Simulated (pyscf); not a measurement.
Thermochemistry of product channels of H₃C–Hf(Cl)(Cl)–Cl on the singlet surface, in kJ/mol, from ωB97M-D3(BJ)/def2-TZVP energies (ideal gas, 1 atm, RRHO with modes under 100 cm⁻¹ raised to 100, one conformer, R ln 2 for rigid chiral ones). Single points on ωB97X-D3(BJ)/def2-SVP structures (PySCF, gas phase).

| products | ΔE | ΔH(298 K) | ΔG(600 K) | ΔG(900 K) |
|---|---|---|---|---|
| Cl–CH₂–HfH(Cl)–Cl | +254.7 | +247.8 | +250.2 | +251.4 |
| CH₂ [singlet] + Cl–HfH(Cl)–Cl | +526.7 | +500.6 | +411.9 | +368.1 |

These are energies of the channels, which say nothing of barriers. CH₂ [singlet] is an excited spin state, 37.3 kJ/mol over the triplet at ωB97X-D3(BJ). A restricted singlet here is unstable towards spin polarisation, as is usual where a triplet lies low; its energy is less safe. Elements past Kr carry the def2 core potentials, without spin-orbit coupling.
